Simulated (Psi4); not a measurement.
# HNC (hydrogen isocyanide): PBE0/pcseg-4 (density fitting, sweep point 5)

Aim: the energy change on altering one bond length of HNC (hydrogen isocyanide) at PBE0/pcseg-4 (density fitting, sweep point 5), from 2 runs. 

The calculation is run with Psi4 1.11.

**1. The system as given**

HNC: 3 atoms, total charge 0, spin state singlet. SMILES: `[C-]#[NH+]`. Geometry: relaxed at GFN2-xTB.

Bond lengths: C1–N2 1.158 Å, N2–H3 0.998 Å. Angles: C1–N2–H3 180.0°.

**2. The energy at PBE0/pcseg-4 (density fitting, sweep point 5)**

chn.dat reads:

```
memory 1600 mb

molecule {
  C     -0.621730     0.881050    -0.240870
  N      0.030280    -0.042450     0.011770
  H      0.591450    -0.838600     0.229100
  symmetry c1
}

set {
  basis                pcseg-4
  puream               true
  scf_type             df
  dft_radial_points    99
  dft_spherical_points 590
}

E = energy('pbe0')
```

Launch:

```
$ psi4 -i chn.dat -o chn.out -n 1
```

chn.out:

```text
[...]
  Running in c1 symmetry.
[...]
  Nuclear repulsion =   24.371096219078090
[...]
  Multiplicity = 1
[...]
  Nalpha       = 7
  Nbeta        = 7
[...]
    Number of basis functions: 263
[...]
   @DF-RKS iter   1:   -93.19072144479090   -4.50554e-01   2.25199e-03 ADIIS/DIIS
[...]
   @DF-RKS iter   7:   -93.32977601607969   -1.27375e-08   7.38635e-08 DIIS
[...]
    Orbital Energies [Eh]
    ---------------------
    Doubly Occupied:
       1A    -14.428302     2A    -10.280837     3A     -0.985353
       4A     -0.690874     5A     -0.402908     6A     -0.402908
       7A     -0.337157
[...]
  @DF-RKS Final Energy:   -93.32977601607969
   => Energetics <=
    Nuclear Repulsion Energy =             24.3710962190780904
    One-Electron Energy =                -173.5685147582593117
    Two-Electron Energy =                  65.3452488974865133
    DFT Exchange-Correlation Energy =      -9.4776063743849708
    Empirical Dispersion Energy =           0.0000000000000000
    VV10 Nonlocal Energy =                  0.0000000000000000
    Total Energy =                        -93.3297760160796912
[...]
 Multipole Moments:
 ------------------------------------------------------------------------------------
     Multipole            Electronic (a.u.)      Nuclear  (a.u.)        Total (a.u.)
 ------------------------------------------------------------------------------------
 L = 1.  Multiply by 2.5417464519 to convert [e a0] to [Debye]
 Dipole X            :         -0.0972942            0.8293210            0.7320267
 Dipole Y            :          0.1296951           -1.1051794           -0.9754843
 Dipole Z            :         -0.0000000           -0.0000000           -0.0000000
 Magnitude           :                                                    1.2196035
[...]
```

Wall time 20 s (1 thread of Intel Xeon Platinum 8488C (Sapphire Rapids), shared host); peak memory 1.1 GiB.

**3. The distorted shape, same level**

input.in reads:

```
memory 1600 mb

molecule system {
  0 1
  C     -0.752114     1.065725    -0.291391
  N      0.030280    -0.042450     0.011770
  H      0.591450    -0.838600     0.229100
  units angstrom
  symmetry c1
}

set basis pcseg-4
set puream true
set scf_type df
set dft_radial_points 99
set dft_spherical_points 590

e_tot = energy('pbe0')
```

Launch:

```
$ psi4 input.in input.out -n 1
```

input.out:

```text
[...]
  Running in c1 symmetry.
[...]
  Nuclear repulsion =   21.030798239823174
[...]
  Multiplicity = 1
[...]
  Nalpha       = 7
  Nbeta        = 7
[...]
    Number of basis functions: 263
[...]
   @DF-RKS iter   1:   -93.11359424281243   -6.35511e-01   2.32945e-03 DIIS/ADIIS
[...]
   @DF-RKS iter   8:   -93.26159804394021   -6.47071e-09   7.73469e-08 DIIS
[...]
    Orbital Energies [Eh]
    ---------------------
    Doubly Occupied:
       1A    -14.449437     2A    -10.362374     3A     -0.911239
       4A     -0.665478     5A     -0.378044     6A     -0.353407
       7A     -0.353407
[...]
  @DF-RKS Final Energy:   -93.26159804394021
   => Energetics <=
    Nuclear Repulsion Energy =             21.0307982398231736
    One-Electron Energy =                -166.9572455111996305
    Two-Electron Energy =                  62.0011104238746000
    DFT Exchange-Correlation Energy =      -9.3362611964383593
    Empirical Dispersion Energy =           0.0000000000000000
    VV10 Nonlocal Energy =                  0.0000000000000000
    Total Energy =                        -93.2615980439402108
[...]
 Multipole Moments:
 ------------------------------------------------------------------------------------
     Multipole            Electronic (a.u.)      Nuclear  (a.u.)        Total (a.u.)
 ------------------------------------------------------------------------------------
 L = 1.  Multiply by 2.5417464519 to convert [e a0] to [Debye]
 Dipole X            :         -0.3860774            0.8870867            0.5010092
 Dipole Y            :          0.5140665           -1.1820748           -0.6680083
 Dipole Z            :         -0.0000000            0.0000000           -0.0000000
 Magnitude           :                                                    0.8350122
[...]
```

It took 20 s on 1 thread of Intel Xeon Platinum 8488C (Sapphire Rapids), shared host; peak memory 1.1 GiB.

**4. Outcome**

At PBE0/pcseg-4 (density fitting, sweep point 5):

| quantity | value |
| --- | --- |
| first shape: total energy | -93.32978 Eh |
| first shape: dipole moment | 3.10 D |
| first shape: HOMO energy | -9.17 eV |
| first shape: LUMO energy | -0.02 eV |
| first shape: HOMO–LUMO gap | 9.16 eV |
| distorted shape: total energy | -93.26160 Eh |
| distorted shape: dipole moment | 2.12 D |
| distorted shape: HOMO energy | -9.62 eV |
| distorted shape: LUMO energy | -1.50 eV |
| distorted shape: HOMO–LUMO gap | 8.12 eV |
| energy change with the C1–N2 bond stretched from 1.158 to 1.390 Å | 1.855 eV |

What this shows: With the C1–N2 bond stretched from 1.158 to 1.390 Å the energy rises by 1.86 eV (179 kJ/mol). The first shape isn't relaxed at this level, so the change isn't measured from a minimum.
